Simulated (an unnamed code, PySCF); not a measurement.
Noncovalent pair: CH4O (SMILES CO) (first 6 atoms) with CH5N (SMILES CN); geometry from B3LYP-D3(BJ)/def2-TZVP, rigid monomers moved along the line of their centres of mass till H6···N8 is 3.39 Å.
(charge 0, multiplicity 1):
```tsv
atom	x (Å)	y (Å)	z (Å)
C	0.7367	0.2766	0.2620
O	0.5017	-0.9136	0.9811
H	-0.1938	0.7666	-0.0550
H	1.3031	0.0207	-0.6346
H	1.3266	1.0048	0.8358
H	0.0076	-0.6872	1.7961
C	0.2394	0.1585	5.7694
N	-0.9730	-0.1196	4.9911
H	0.7458	1.0241	5.3418
H	0.9177	-0.6901	5.6840
H	0.0581	0.3549	6.8319
H	-1.6145	0.6638	5.0234
H	-1.4660	-0.9230	5.3631
```

Interaction energies are E(AB) − E(A) − E(B) at the monomers' geometry in the complex; basis-set methods are counterpoise corrected.

Cores are frozen in the correlated methods.

Programs: the unnamed code with Gaussian orbitals; PySCF for the dispersion terms. Values without a source in brackets are computed.

**Question.** What interaction energy does B3LYP-D4/def2-TZVPPD give?

**Answer.** -2.0 kcal/mol
